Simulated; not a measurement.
**Molecular dynamics of BFH4O**

input.yaml

```yaml
crystal:
  periodic: [false, false, false]
  atoms:
    - { symbol: B, position_ang: [-0.568455, -0.027092, -0.191579] }
    - { symbol: O, position_ang: [0.776804, 0.613935, -0.279621] }
    - { symbol: H, position_ang: [-1.002775, -0.386715, -1.255849] }
    - { symbol: H, position_ang: [-1.286954, 0.415208, 0.674329] }
    - { symbol: H, position_ang: [0.964223, -0.574893, 0.229162] }
    - { symbol: F, position_ang: [0.226791, -1.349323, 0.445543] }
    - { symbol: H, position_ang: [0.890366, 1.308881, 0.378015] }
magnetization:
  spin_polarized: true
basis:
  gaussian: { orbitals: def2-SVP }
hamiltonian:
  xc: pbe0
md:
  timestep: 0.5
  n_steps: 200
  ensemble: nve
  temperature: 100.0
  initial_velocities: maxwell_boltzmann
  seed: 8982
```

Command:

```bash
$ dft run input.yaml --threads 2 --pin off --max-ram 3072MiB --backend cpu --events-out ev --progress --plain --runs-dir out
```

It starts at the highest image of a converged band, a first-order saddle point between two minima.

Output, in part (one step line in 4, the closing report, with atoms numbered from 0):

```
md step     0: t =     0.00 fs  T =   100.0 K  F+E_penalty+E_count = -5495.66197946 eV  E_kin = 0.064630 eV  conserved = -5495.59734946 eV  (24 SCF iters)
md step     4: t =     2.00 fs  T =    73.5 K  F+E_penalty+E_count = -5495.64466229 eV  E_kin = 0.047504 eV  conserved = -5495.59715831 eV  (24 SCF iters)
md step     8: t =     4.00 fs  T =    40.2 K  F+E_penalty+E_count = -5495.62309510 eV  E_kin = 0.025953 eV  conserved = -5495.59714197 eV  (24 SCF iters)
md step    12: t =     6.00 fs  T =    19.7 K  F+E_penalty+E_count = -5495.60986871 eV  E_kin = 0.012763 eV  conserved = -5495.59710541 eV  (24 SCF iters)
md step    16: t =     8.00 fs  T =    18.9 K  F+E_penalty+E_count = -5495.60938385 eV  E_kin = 0.012235 eV  conserved = -5495.59714860 eV  (24 SCF iters)
md step    20: t =    10.00 fs  T =    32.5 K  F+E_penalty+E_count = -5495.61808674 eV  E_kin = 0.021011 eV  conserved = -5495.59707604 eV  (25 SCF iters)
md step    24: t =    12.00 fs  T =    70.7 K  F+E_penalty+E_count = -5495.64292275 eV  E_kin = 0.045666 eV  conserved = -5495.59725725 eV  (23 SCF iters)
md step    28: t =    14.00 fs  T =    84.3 K  F+E_penalty+E_count = -5495.65169529 eV  E_kin = 0.054468 eV  conserved = -5495.59722756 eV  (30 SCF iters)
md step    32: t =    16.00 fs  T =    73.5 K  F+E_penalty+E_count = -5495.64469687 eV  E_kin = 0.047534 eV  conserved = -5495.59716285 eV  (31 SCF iters)
md step    36: t =    18.00 fs  T =    60.9 K  F+E_penalty+E_count = -5495.63651663 eV  E_kin = 0.039380 eV  conserved = -5495.59713684 eV  (31 SCF iters)
md step    40: t =    20.00 fs  T =    59.4 K  F+E_penalty+E_count = -5495.63549160 eV  E_kin = 0.038413 eV  conserved = -5495.59707873 eV  (30 SCF iters)
md step    44: t =    22.00 fs  T =    90.6 K  F+E_penalty+E_count = -5495.65554172 eV  E_kin = 0.058523 eV  conserved = -5495.59701922 eV  (30 SCF iters)
md step    48: t =    24.00 fs  T =   175.7 K  F+E_penalty+E_count = -5495.71058577 eV  E_kin = 0.113549 eV  conserved = -5495.59703723 eV  (30 SCF iters)
md step    52: t =    26.00 fs  T =   308.4 K  F+E_penalty+E_count = -5495.79649089 eV  E_kin = 0.199304 eV  conserved = -5495.59718666 eV  (30 SCF iters)
md step    56: t =    28.00 fs  T =   454.9 K  F+E_penalty+E_count = -5495.89116954 eV  E_kin = 0.294013 eV  conserved = -5495.59715673 eV  (30 SCF iters)
md step    60: t =    30.00 fs  T =   632.2 K  F+E_penalty+E_count = -5496.00582000 eV  E_kin = 0.408608 eV  conserved = -5495.59721162 eV  (30 SCF iters)
md step    64: t =    32.00 fs  T =   820.5 K  F+E_penalty+E_count = -5496.12770193 eV  E_kin = 0.530262 eV  conserved = -5495.59744005 eV  (31 SCF iters)
md step    68: t =    34.00 fs  T =   963.5 K  F+E_penalty+E_count = -5496.22000864 eV  E_kin = 0.622686 eV  conserved = -5495.59732266 eV  (30 SCF iters)
md step    72: t =    36.00 fs  T =  1086.7 K  F+E_penalty+E_count = -5496.29992038 eV  E_kin = 0.702329 eV  conserved = -5495.59759130 eV  (25 SCF iters)
md step    76: t =    38.00 fs  T =  1112.5 K  F+E_penalty+E_count = -5496.31672580 eV  E_kin = 0.718989 eV  conserved = -5495.59773687 eV  (30 SCF iters)
md step    80: t =    40.00 fs  T =   999.3 K  F+E_penalty+E_count = -5496.24343536 eV  E_kin = 0.645835 eV  conserved = -5495.59759988 eV  (30 SCF iters)
md step    84: t =    42.00 fs  T =   825.1 K  F+E_penalty+E_count = -5496.13040972 eV  E_kin = 0.533291 eV  conserved = -5495.59711881 eV  (30 SCF iters)
md step    88: t =    44.00 fs  T =   770.3 K  F+E_penalty+E_count = -5496.09477014 eV  E_kin = 0.497822 eV  conserved = -5495.59694783 eV  (30 SCF iters)
md step    92: t =    46.00 fs  T =   878.0 K  F+E_penalty+E_count = -5496.16501258 eV  E_kin = 0.567451 eV  conserved = -5495.59756181 eV  (30 SCF iters)
md step    96: t =    48.00 fs  T =   969.8 K  F+E_penalty+E_count = -5496.22429323 eV  E_kin = 0.626792 eV  conserved = -5495.59750098 eV  (30 SCF iters)
md step   100: t =    50.00 fs  T =   997.2 K  F+E_penalty+E_count = -5496.24212690 eV  E_kin = 0.644467 eV  conserved = -5495.59766003 eV  (30 SCF iters)
md step   104: t =    52.00 fs  T =   934.2 K  F+E_penalty+E_count = -5496.20100598 eV  E_kin = 0.603792 eV  conserved = -5495.59721382 eV  (24 SCF iters)
md step   108: t =    54.00 fs  T =   886.1 K  F+E_penalty+E_count = -5496.17016179 eV  E_kin = 0.572692 eV  conserved = -5495.59746949 eV  (24 SCF iters)
md step   112: t =    56.00 fs  T =   822.0 K  F+E_penalty+E_count = -5496.12839114 eV  E_kin = 0.531279 eV  conserved = -5495.59711256 eV  (23 SCF iters)
md step   116: t =    58.00 fs  T =   798.9 K  F+E_penalty+E_count = -5496.11384257 eV  E_kin = 0.516329 eV  conserved = -5495.59751374 eV  (25 SCF iters)
md step   120: t =    60.00 fs  T =   745.1 K  F+E_penalty+E_count = -5496.07868033 eV  E_kin = 0.481566 eV  conserved = -5495.59711423 eV  (23 SCF iters)
md step   124: t =    62.00 fs  T =   738.4 K  F+E_penalty+E_count = -5496.07458704 eV  E_kin = 0.477208 eV  conserved = -5495.59737896 eV  (29 SCF iters)
md step   128: t =    64.00 fs  T =   734.9 K  F+E_penalty+E_count = -5496.07205923 eV  E_kin = 0.474935 eV  conserved = -5495.59712448 eV  (25 SCF iters)
md step   132: t =    66.00 fs  T =   775.4 K  F+E_penalty+E_count = -5496.09867753 eV  E_kin = 0.501161 eV  conserved = -5495.59751607 eV  (29 SCF iters)
md step   136: t =    68.00 fs  T =   779.6 K  F+E_penalty+E_count = -5496.10119835 eV  E_kin = 0.503825 eV  conserved = -5495.59737290 eV  (29 SCF iters)
md step   140: t =    70.00 fs  T =   757.5 K  F+E_penalty+E_count = -5496.08704091 eV  E_kin = 0.489558 eV  conserved = -5495.59748263 eV  (29 SCF iters)
md step   144: t =    72.00 fs  T =   688.5 K  F+E_penalty+E_count = -5496.04240072 eV  E_kin = 0.444977 eV  conserved = -5495.59742331 eV  (29 SCF iters)
md step   148: t =    74.00 fs  T =   594.2 K  F+E_penalty+E_count = -5495.98143587 eV  E_kin = 0.384054 eV  conserved = -5495.59738161 eV  (24 SCF iters)
md step   152: t =    76.00 fs  T =   494.9 K  F+E_penalty+E_count = -5495.91710563 eV  E_kin = 0.319846 eV  conserved = -5495.59725984 eV  (24 SCF iters)
md step   156: t =    78.00 fs  T =   433.9 K  F+E_penalty+E_count = -5495.87742563 eV  E_kin = 0.280417 eV  conserved = -5495.59700838 eV  (25 SCF iters)
md step   160: t =    80.00 fs  T =   474.8 K  F+E_penalty+E_count = -5495.90418538 eV  E_kin = 0.306837 eV  conserved = -5495.59734875 eV  (24 SCF iters)
md step   164: t =    82.00 fs  T =   540.3 K  F+E_penalty+E_count = -5495.94646454 eV  E_kin = 0.349187 eV  conserved = -5495.59727731 eV  (23 SCF iters)
md step   168: t =    84.00 fs  T =   596.4 K  F+E_penalty+E_count = -5495.98316984 eV  E_kin = 0.385444 eV  conserved = -5495.59772559 eV  (24 SCF iters)
md step   172: t =    86.00 fs  T =   532.6 K  F+E_penalty+E_count = -5495.94164069 eV  E_kin = 0.344239 eV  conserved = -5495.59740183 eV  (24 SCF iters)
md step   176: t =    88.00 fs  T =   418.5 K  F+E_penalty+E_count = -5495.86796425 eV  E_kin = 0.270468 eV  conserved = -5495.59749666 eV  (25 SCF iters)
md step   180: t =    90.00 fs  T =   284.5 K  F+E_penalty+E_count = -5495.78074124 eV  E_kin = 0.183881 eV  conserved = -5495.59686019 eV  (24 SCF iters)
md step   184: t =    92.00 fs  T =   286.8 K  F+E_penalty+E_count = -5495.78261798 eV  E_kin = 0.185386 eV  conserved = -5495.59723212 eV  (24 SCF iters)
md step   188: t =    94.00 fs  T =   370.2 K  F+E_penalty+E_count = -5495.83632108 eV  E_kin = 0.239257 eV  conserved = -5495.59706433 eV  (25 SCF iters)
md step   192: t =    96.00 fs  T =   532.3 K  F+E_penalty+E_count = -5495.94164043 eV  E_kin = 0.344010 eV  conserved = -5495.59763060 eV  (23 SCF iters)
md step   196: t =    98.00 fs  T =   611.8 K  F+E_penalty+E_count = -5495.99304926 eV  E_kin = 0.395394 eV  conserved = -5495.59765477 eV  (23 SCF iters)
md step   200: t =   100.00 fs  T =   560.2 K  F+E_penalty+E_count = -5495.95986116 eV  E_kin = 0.362077 eV  conserved = -5495.59778425 eV  (27 SCF iters)
Total energy: -5495.95988264 eV, -201.9728003915 hartree
Atom 0 at    -0.586028    -0.582786    -0.026137 Å, force    -0.474833     0.803776    -0.870654 eV/Å
Atom 1 at     1.143975     1.299284    -0.441462 Å, force    -0.420439    -0.111427     0.247608 eV/Å
Atom 2 at    -0.507755    -0.662412    -1.249688 Å, force    -0.293155     0.525725     0.345146 eV/Å
Atom 3 at    -1.114337     0.242782     0.712829 Å, force     0.134875    -0.111505    -0.507418 eV/Å
Atom 4 at     1.857806     0.942656    -0.968450 Å, force     0.308901    -0.157374    -0.230830 eV/Å
Atom 5 at    -0.190860    -1.679649     0.548326 Å, force     0.671865    -0.997739     0.903659 eV/Å
Atom 6 at     1.561577     1.546814     0.388257 Å, force     0.072786     0.048544     0.112490 eV/Å
Dipole moment:     0.515820     0.219605     0.038409 e Å
```

All steps were run. The conserved energy stayed within 0.072 meV per atom of its start (net change -0.062 meV per atom), so the integration is sound. The system heated up, since it started high on the potential surface and ran downhill. A run of 0.1 ps of so small a system gives no equilibrium averages. The orbitals stay closed-shell, which can raise the energy where a bond breaks towards radicals; this wasn't checked here.

The step under study would form B1–F6, O2–H5 and break B1–O2, H5–F6. These pairs go: B1–F6 1.67 → 1.30 Å, O2–H5 1.31 → 0.96 Å, B1–O2 1.49 → 2.59 Å, H5–F6 1.09 → 3.66 Å. In the last frame they stand as after the step (other bonds may differ from the relaxed reactants and products). It ends as BFH2 + H2O. Pairs count as bonded within 1.25 times the sum of covalent radii (0.12 Å more for H–H).

Last frame:

```xyz
7
Properties=species:S:1:pos:R:3
B -0.586 -0.583 -0.026
O 1.144 1.299 -0.442
H -0.508 -0.662 -1.250
H -1.114 0.243 0.713
H 1.858 0.943 -0.968
F -0.191 -1.680 0.548
H 1.562 1.547 0.388
```

Time of the run: 7.2 min on 2 threads of Intel(R) Xeon(R) Platinum 8259CL CPU @ 2.50GHz (Skylake/Cascade Lake) (shared host), peak memory 0.16 GiB.
